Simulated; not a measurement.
1T (CdI2-type) SnS₂, treated with r²SCAN-D4 (plane waves, PAW).

### Question
Predict the interlayer binding energy, layer repeat distance and gap between the layers.

### Answer

- interlayer binding energy = 14.1 meV/Å²
- layer repeat distance = 6.007 Å
- gap between the layers = 3.083 Å

Spin–orbit coupling is not included.

Computed values are for the static lattice.

The result took about 2.8 core-minutes (a rough figure).
